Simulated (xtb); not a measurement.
# [C3HF2]+ (SMILES Fc1c[c+]1F): GFN2-xTB

What is the vertical singlet–triplet gap of [C3HF2]+ at GFN2-xTB? 

Program for the calculation: xtb 6.7.1.

2 further runs of the same task are left out: 2 set aside as unsound or not needed.

## (1) The system as given

[C3HF2]+: 6 atoms, total charge +1, spin state singlet. As SMILES, `Fc1c[c+]1F`. The shape is that of a GFN2-xTB optimisation.

Bond lengths: F1–C2 1.254 Å, C2–C3 1.389 Å, C2–C4 1.393 Å, C3–C4 1.389 Å, C4–F5 1.253 Å, C3–H6 1.080 Å. Angles: F1–C2–C3 149.6°, F1–C2–C4 150.5°, C3–C2–C4 59.9°, C2–C3–C4 60.2°, C2–C4–C3 59.9°, C2–C4–F5 150.4°, C3–C4–F5 149.7°, C2–C3–H6 149.8°, C4–C3–H6 150.0°.

## (2) Energy and gradient at GFN2-xTB

The input, xcontrol:

```
$chrg 1
$spin 0
$end
```

The input, start.xyz:

```xyz
6
start
F     -0.16830000    -1.99077000    -0.43059000
C     -0.05938000    -0.77207000    -0.15818000
C      0.40075000     0.23045000     0.68570000
C     -0.30370000     0.56451000    -0.46343000
F     -0.79482000     1.43884000    -1.21518000
H      0.92544000     0.52904000     1.58168000
```

Started as:

```bash
xtb start.xyz --input xcontrol --grad --json --gfn 2 --parallel 1 > out.txt
```

Log:

```text
* xtb version 6.7.1
[...]
          :  # basis functions                  21          :
[...]
          :  # electrons                        26          :
[...]
          :  Hamiltonian                  GFN2-xTB          :
[...]
          :  net charge                          1          :
          :  unpaired electrons                  0          :
[...]
   *** convergence criteria satisfied after 10 iterations ***
[...]
         ::                     SUMMARY                     ::
         :::::::::::::::::::::::::::::::::::::::::::::::::::::
         :: total energy             -15.748927466775 Eh    ::
         :: gradient norm              0.000634295573 Eh/a0 ::
         :: HOMO-LUMO gap              4.497635393151 eV    ::
         ::.................................................::
         :: SCC energy               -15.912208699046 Eh    ::
         :: -> isotropic ES            0.161435796031 Eh    ::
         :: -> anisotropic ES         -0.006053415951 Eh    ::
         :: -> anisotropic XC         -0.000833416062 Eh    ::
         :: -> dispersion             -0.002007789222 Eh    ::
         :: repulsion energy           0.163281232271 Eh    ::
         :: add. restraining           0.000000000000 Eh    ::
         :: total charge               1.000000000000 e     ::
         :::::::::::::::::::::::::::::::::::::::::::::::::::::
[...]
        13        2.0000           -0.7417151             -20.1831 (HOMO)
        14                         -0.5764301             -15.6855 (LUMO)
[...]
     #   Z          covCN         q      C6AA      α(0)
     1   9          0.785     0.053     8.927     3.529
     2   6          2.745     0.297    21.956     7.672
     3   6          2.886     0.044    27.004     8.519
     4   6          2.745     0.297    21.953     7.672
     5   9          0.785     0.053     8.926     3.529
     6   1          0.926     0.255     0.857     1.448
[...]
molecular dipole:
                 x           y           z       tot (Debye)
 q only:        0.180       0.103       0.307
   full:        0.181       0.104       0.308       0.945
molecular quadrupole (traceless):
[...]
          | TOTAL ENERGY              -15.748927466775 Eh   |
          | GRADIENT NORM               0.000634295573 Eh/α |
          | HOMO-LUMO GAP               4.497635393151 eV   |
           -------------------------------------------------
[...]
```

Standard error:

```text
normal termination of xtb
```

Wall time 0.017 s (1 thread of Arm Neoverse V2, shared host).

## (3) The triplet

The input, coord:

```
$coord
     -0.318040906775     -3.762010077121     -0.813697172003  f
     -0.112211937280     -1.459000849040     -0.298916878393  c
      0.757307744444      0.435487385420      1.295785203656  c
     -0.573909824049      1.066769294612     -0.875755777935  c
     -1.501992118375      2.719013537157     -2.296357392123  f
      1.748828144774      0.999740708972      2.988942016798  h
$end
```

Started as:

```bash
xtb coord --gfn 2 -c 1 -u 2 --grad | tee out.txt
```

Log:

```text
* xtb version 6.7.1
[...]
          :  # basis functions                  21          :
[...]
          :  # electrons                        26          :
[...]
          :  Hamiltonian                  GFN2-xTB          :
[...]
          :  net charge                          1          :
          :  unpaired electrons                  2          :
[...]
   *** convergence criteria satisfied after 16 iterations ***
[...]
         ::                     SUMMARY                     ::
         :::::::::::::::::::::::::::::::::::::::::::::::::::::
         :: total energy             -15.569210405195 Eh    ::
         :: gradient norm              0.098046939111 Eh/a0 ::
         :: HOMO-LUMO gap              0.046989114966 eV    ::
         ::.................................................::
         :: SCC energy               -15.732491637461 Eh    ::
         :: -> isotropic ES            0.150163249257 Eh    ::
         :: -> anisotropic ES         -0.004038595953 Eh    ::
         :: -> anisotropic XC         -0.002972709695 Eh    ::
         :: -> dispersion             -0.002011484522 Eh    ::
         :: repulsion energy           0.163281232267 Eh    ::
         :: add. restraining           0.000000000000 Eh    ::
         :: total charge               1.000000000087 e     ::
         :::::::::::::::::::::::::::::::::::::::::::::::::::::
[...]
        14        0.7128           -0.5462050             -14.8630 (HOMO)
        15        0.2872           -0.5444782             -14.8160 (LUMO)
[...]
     #   Z          covCN         q      C6AA      α(0)
     1   9          0.785     0.094     8.602     3.464
     2   6          2.745     0.272    22.405     7.750
     3   6          2.886    -0.033    28.824     8.802
     4   6          2.745     0.272    22.395     7.749
     5   9          0.785     0.094     8.602     3.465
     6   1          0.926     0.301     0.706     1.314
[...]
molecular dipole:
                 x           y           z       tot (Debye)
 q only:        0.143       0.082       0.244
   full:        0.078       0.044       0.133       0.407
molecular quadrupole (traceless):
[...]
          | TOTAL ENERGY              -15.569210405195 Eh   |
          | GRADIENT NORM               0.098046939111 Eh/α |
          | HOMO-LUMO GAP               0.046989114966 eV   |
           -------------------------------------------------
[...]
```

Standard error:

```text
normal termination of xtb
```

Wall time 0.021 s (1 thread of Arm Neoverse V2, shared host).

## (4) Summary of results

At GFN2-xTB:

```
                                        quantity         value
                           singlet: total energy  -15.74893 Eh
                            singlet: HOMO energy     -20.18 eV
                            singlet: LUMO energy     -15.69 eV
                          singlet: HOMO–LUMO gap       4.50 eV
                      singlet: dispersion energy  -5.27 kJ/mol
               singlet: largest force on an atom    0.020 eV/Å
         singlet: mean polarisability (D4 model)    32.4 bohr³
                           triplet: total energy  -15.56921 Eh
            triplet: HOMO energy (partly filled)     -14.86 eV
                            triplet: LUMO energy     -14.82 eV
                      triplet: dispersion energy  -5.28 kJ/mol
               triplet: largest force on an atom    3.122 eV/Å
         triplet: mean polarisability (D4 model)    32.5 bohr³
vertical energy of the triplet above the singlet      4.890 eV
```

**Reading.** The method runs without spin polarisation, so open shells lack the exchange term that lowers high spin: such gaps come out too high and can have the wrong sign. At this shape the triplet lies 4.89 eV (472 kJ/mol) above the singlet. Mulliken charges (singlet) run from +0.04 on C3 to +0.30 on C4.
